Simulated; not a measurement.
Program: an electronic-structure code.

The input (input.yaml):

```yaml
crystal:
  periodic: [false, false, false]
  atoms:
    - { symbol: Si, position_ang: [0.334581, -0.083279, -0.089912] }
    - { symbol: H, position_ang: [0.454502, -0.761819, 1.232729] }
    - { symbol: H, position_ang: [1.697244, 0.329974, -0.554444] }
    - { symbol: F, position_ang: [-0.492546, 1.349971, 0.095121] }
    - { symbol: H, position_ang: [-0.326569, -0.918137, -1.129228] }
    - { symbol: O, position_ang: [-2.385839, -0.450732, 0.803602] }
    - { symbol: H, position_ang: [-2.308613, -0.465046, 1.766407] }
    - { symbol: H, position_ang: [-2.297959, 0.491567, 0.596724] }
basis:
  gaussian: { orbitals: cc-pVDZ }
hamiltonian:
  xc: pbe0
  dispersion: d4
neb:
  order_check: false
  images: 9
  f_tol: 0.2
  max_iterations: 8
  final_atoms:
    - { symbol: Si, position_ang: [-0.24988843, 0.12509481, -0.83962178] }
    - { symbol: H, position_ang: [-0.87567048, -0.43569116, 3.62654307] }
    - { symbol: H, position_ang: [1.15807549, -0.10344172, -0.42687094] }
    - { symbol: F, position_ang: [-0.48078874, 1.74137822, -1.03897089] }
    - { symbol: H, position_ang: [-0.62920693, -0.50129068, -2.14072733] }
    - { symbol: O, position_ang: [-1.19080698, -0.4468145, 0.41667236] }
    - { symbol: H, position_ang: [-2.14297537, -0.44836475, 0.26023683] }
    - { symbol: H, position_ang: [-0.91393756, -0.43837122, 2.86373769] }
  initial_path: idpp
  relax_end_points: true
```

Run as:

```bash
$ dft run input.yaml --threads 1 --pin off --max-ram 2048MiB --backend cpu --events-out ev --progress --plain --runs-dir out
```

Problem. What does the program answer?

Solution. The input was rejected before any iteration.

```
Error: invalid value for `basis.gaussian`: such a run doesn't read neb.relax_end_points; remove what it names
```

The PBE0-D4/cc-pVDZ path search behind this (8 atoms in its input) lasted 0.03 s of wall time on one thread of Arm Neoverse V1. The host was shared with other jobs. The program was a development build.
